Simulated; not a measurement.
# BClH2: molecular dynamics, part 2 of 2

Aim: follow the molecule's vibrations and see whether its bonds hold. The start is relaxed first. Runs: 100 steps of 0.25 fs under a Nosé-Hoover thermostat, set from 300 K to 600 K by a schedule; 100 steps of 0.25 fs under a Nosé-Hoover thermostat at 300 K; 100 steps of 0.25 fs at constant energy (fourth-order Milne integrator), with velocities drawn for 300 K. SMILES of the start: BCl.

RKS PBE/def2-SVP.

### Step 11. Run 3

100 steps of 0.25 fs at constant energy (fourth-order milne integrator), with velocities drawn for 300 K, from the relaxed start. H is given a mass of 10 u.

Contents of input.yaml:

```yaml
crystal:
  periodic: [false, false, false]
  atoms:
    - { symbol: B, position_ang: [0.0, 0.0, 0.01616] }
    - { symbol: Cl, position_ang: [0.0, 0.0, 1.762314] }
    - { symbol: H, position_ang: [1.068996, 0.0, -0.554237] }
    - { symbol: H, position_ang: [-1.068996, 0.0, -0.554237] }
basis:
  gaussian: { orbitals: def2-SVP }
hamiltonian:
  xc: pbe
md:
  timestep: 0.25
  n_steps: 100
  ensemble: nve_milne
  temperature: 300.0
  initial_velocities: maxwell_boltzmann
  seed: 461375
  masses: [{ species: H, mass: 10.0 }]
```

Started as:

```
dft run input.yaml --threads 1 --pin off --max-ram 2048MiB --backend cpu --events-out ev --progress --plain --runs-dir out
```

The log of the run (excerpt; [...] marks lines left out):

```text
Warning: RAYON_NUM_THREADS=1 ignored (pool sized by the plan → 1); use --threads N
[...]
Functional definition: PBE
[...]
465 factors; their error is unknown
[...]
mean field -13220.90424906 eV, -485.8592697021 hartree, gradient 2.3e-5 eV, S^2 0.000000; 0 other end points of the search recorded, 0 dependent functions left out
[...]
reference -13220.90427303 eV, -485.8592705831 hartree; 12, 12 occupied and 30, 30 virtual orbitals, 465 factors
md step     0: t =     0.00 fs  T =   300.0 K  F+E_penalty+E_count = -13220.90424906 eV  E_kin = 0.077556 eV  conserved = -13220.82669306 eV  (23 SCF iters)
[...]
md step    12: t =     3.00 fs  T =   264.6 K  F+E_penalty+E_count = -13220.89508843 eV  E_kin = 0.068395 eV  conserved = -13220.82669323 eV  (18 SCF iters)
[...]
md step    24: t =     6.00 fs  T =   177.9 K  F+E_penalty+E_count = -13220.87267826 eV  E_kin = 0.045985 eV  conserved = -13220.82669317 eV  (17 SCF iters)
[...]
md step    36: t =     9.00 fs  T =    83.6 K  F+E_penalty+E_count = -13220.84831527 eV  E_kin = 0.021622 eV  conserved = -13220.82669312 eV  (16 SCF iters)
[...]
md step    48: t =    12.00 fs  T =    25.4 K  F+E_penalty+E_count = -13220.83327171 eV  E_kin = 0.006579 eV  conserved = -13220.82669304 eV  (16 SCF iters)
md step    49: t =    12.25 fs  T =    23.2 K  F+E_penalty+E_count = -13220.83268691 eV  E_kin = 0.005994 eV  conserved = -13220.82669304 eV  (16 SCF iters)
md step    50: t =    12.50 fs  T =    21.4 K  F+E_penalty+E_count = -13220.83221657 eV  E_kin = 0.005524 eV  conserved = -13220.82669304 eV  (16 SCF iters)
```

### Step 12. The output, continued: dynamics from the start

Output, continued (excerpt; [...] marks lines left out):

```text
md step    51: t =    12.75 fs  T =    20.0 K  F+E_penalty+E_count = -13220.83186177 eV  E_kin = 0.005169 eV  conserved = -13220.82669304 eV  (16 SCF iters)
[...]
md step    63: t =    15.75 fs  T =    37.9 K  F+E_penalty+E_count = -13220.83648484 eV  E_kin = 0.009792 eV  conserved = -13220.82669312 eV  (17 SCF iters)
[...]
md step    75: t =    18.75 fs  T =   106.6 K  F+E_penalty+E_count = -13220.85425514 eV  E_kin = 0.027562 eV  conserved = -13220.82669321 eV  (16 SCF iters)
[...]
md step    87: t =    21.75 fs  T =   190.9 K  F+E_penalty+E_count = -13220.87604493 eV  E_kin = 0.049352 eV  conserved = -13220.82669333 eV  (18 SCF iters)
[...]
md step    99: t =    24.75 fs  T =   247.2 K  F+E_penalty+E_count = -13220.89058703 eV  E_kin = 0.063894 eV  conserved = -13220.82669338 eV  (17 SCF iters)
[...]
md step   100: t =    25.00 fs  T =   249.4 K  F+E_penalty+E_count = -13220.89117771 eV  E_kin = 0.064484 eV  conserved = -13220.82669339 eV  (23 SCF iters)
Total energy: -13220.89120166 eV, -485.8587902193 hartree
Atom 0 at    -0.022894    -0.017364     0.014439 Å, force     0.147611     0.211272     0.143089 eV/Å
Atom 1 at     0.011138     0.001223     1.770235 Å, force    -0.182392    -0.053518    -0.256451 eV/Å
Atom 2 at     1.054186     0.007703    -0.532068 Å, force     0.067849    -0.078036    -0.098728 eV/Å
Atom 3 at    -1.068920     0.006732    -0.602627 Å, force    -0.033068    -0.079717     0.212090 eV/Å
Dipole moment:    -0.006975    -0.007025    -0.048126 e Å
```

Run time: 40 s. Hardware: 1 thread of Arm Neoverse V2, shared host; peak memory 0.08 GiB.

### Step 13. The trajectory

The trajectory, every 6 steps (energies from step 0):

| time (fs) | T (K) | potential energy change (meV/atom) | total energy change (meV/atom) |
| --- | --- | --- | --- |
| 0.0 | 300 | 0.0 | 0.00 |
| 1.5 | 291 | 0.6 | 0.00 |
| 3.0 | 265 | 2.3 | 0.00 |
| 4.5 | 225 | 4.8 | 0.00 |
| 6.0 | 178 | 7.9 | 0.00 |
| 7.5 | 129 | 11.1 | 0.00 |
| 9.0 | 84 | 14.0 | 0.00 |
| 10.5 | 48 | 16.3 | 0.00 |
| 12.0 | 25 | 17.7 | 0.00 |
| 13.5 | 19 | 18.2 | 0.00 |
| 15.0 | 28 | 17.6 | 0.00 |
| 16.5 | 51 | 16.1 | 0.00 |
| 18.0 | 86 | 13.8 | 0.00 |
| 19.5 | 128 | 11.1 | 0.00 |
| 21.0 | 171 | 8.3 | 0.00 |
| 22.5 | 209 | 5.9 | 0.00 |
| 24.0 | 238 | 4.0 | 0.00 |
| 25.0 | 249 | 3.3 | 0.00 |

time (fs), T (K) and a bar:
```
      0.0        300 ##############################
      1.0        296 ##############################
      2.2        280 ############################
      3.2        259 ##########################
      4.2        232 #######################
      5.5        194 ###################
      6.5        161 ###############
      7.5        129 ############
      8.8         91 ########
      9.8         64 #####
     10.8         43 ###
     12.0         25 #
     13.0         19 
     14.2         21 
     15.2         31 #
     16.2         47 ###
     17.5         74 ######
     18.5        100 #########
     19.5        128 ############
     20.8        164 ###############
     21.8        191 ##################
     22.8        215 #####################
     24.0        238 #######################
     25.0        249 #########################
```

### Step 14. Frames from the trajectory

Extended XYZ, with forces in eV/Å:

```xyz
4
time_fs=3.0 T=265 dE=0.0092
B    -0.003   -0.013    0.006   -0.075    0.167    0.156
Cl    0.002    0.001    1.770   -0.032   -0.041   -0.392
H     1.081    0.005   -0.555   -0.213   -0.062    0.063
H    -1.086    0.005   -0.571    0.319   -0.064    0.173
4
time_fs=6.2 T=170 dE=0.0337
B    -0.006   -0.026   -0.003   -0.091    0.339    0.291
Cl    0.004    0.002    1.778   -0.067   -0.084   -0.731
H     1.092    0.011   -0.556   -0.419   -0.125    0.121
H    -1.101    0.011   -0.587    0.577   -0.130    0.319
4
time_fs=9.5 T=70 dE=0.0593
B    -0.011   -0.036   -0.009   -0.037    0.473    0.387
Cl    0.007    0.003    1.783   -0.103   -0.117   -0.955
H     1.099    0.015   -0.555   -0.571   -0.175    0.158
H    -1.111    0.015   -0.599    0.711   -0.181    0.410
4
time_fs=12.5 T=21 dE=0.0720
B    -0.015   -0.041   -0.011    0.050    0.542    0.440
Cl    0.008    0.003    1.785   -0.134   -0.135   -1.051
H     1.100    0.017   -0.553   -0.635   -0.201    0.167
H    -1.113    0.017   -0.607    0.719   -0.206    0.444
4
time_fs=15.5 T=34 dE=0.0687
B    -0.019   -0.041   -0.011    0.140    0.548    0.455
Cl    0.010    0.003    1.785   -0.161   -0.137   -1.036
H     1.096    0.017   -0.549   -0.609   -0.204    0.148
H    -1.109    0.017   -0.612    0.629   -0.207    0.434
4
time_fs=18.8 T=107 dE=0.0500
B    -0.022   -0.037   -0.005    0.204    0.484    0.419
Cl    0.011    0.003    1.782   -0.180   -0.122   -0.894
H     1.085    0.015   -0.544   -0.469   -0.180    0.093
H    -1.099    0.015   -0.612    0.445   -0.181    0.383
4
time_fs=22.0 T=197 dE=0.0266
B    -0.024   -0.028    0.004    0.205    0.359    0.315
Cl    0.011    0.002    1.777   -0.187   -0.091   -0.619
H     1.070    0.012   -0.538   -0.222   -0.134    0.004
H    -1.084    0.011   -0.609    0.204   -0.134    0.301
4
time_fs=25.0 T=249 dE=0.0131
B    -0.023   -0.017    0.014    0.148    0.211    0.143
Cl    0.011    0.001    1.770   -0.182   -0.053   -0.257
H     1.054    0.008   -0.532    0.068   -0.078   -0.099
H    -1.069    0.007   -0.603   -0.033   -0.080    0.212
```

On run 3: The temperature starts at 300 K and averages 117 K in the second half, where it still rises, from 21 to 249 K. About half is expected from a start at a minimum: kinetic energy passes into potential energy until both shares match. The total energy strays from its start by at most 0.00 meV/atom, under 0.1 % of the mean kinetic energy, so a step of 0.25 fs is short enough over this time. No bond forms or breaks.

### Step 15. Outcome

What follows sums up all 2 parts.

| quantity | value |
| --- | --- |
| relaxation of the start | 4 moves, 0.158 eV lower |
| run 1: length | 100 steps of 0.25 fs |
| run 1: temperature, first and last step | 300 and 177 K |
| run 1: temperature, second half | mean 173 K, from 81 to 291 K |
| run 1: potential energy, second half | +8 meV/atom from this run's first step |
| run 1: largest change of the conserved energy | 0.05 meV/atom |
| run 1: bonds formed or broken | 0 |
| run 2: length | 100 steps of 0.25 fs |
| run 2: temperature, first and last step | 300 and 126 K |
| run 2: temperature, second half | mean 178 K, from 77 to 266 K |
| run 2: potential energy, second half | +9 meV/atom from this run's first step |
| run 2: largest change of the conserved energy | 0.04 meV/atom |
| run 2: bonds formed or broken | 0 |
| run 3: length | 100 steps of 0.25 fs |
| run 3: temperature, first and last step | 300 and 249 K |
| run 3: temperature, second half | mean 117 K, from 19 to 249 K |
| run 3: potential energy, second half | +12 meV/atom from this run's first step |
| run 3: largest change of the total energy | 0.00 meV/atom |
| run 3: bonds formed or broken | 0 |

Mean temperatures of the second halves: 173 K, 178 K, 117 K. No bond formed or broke in any run. 25 fs on 4 atoms is far too short and small for converged averages.
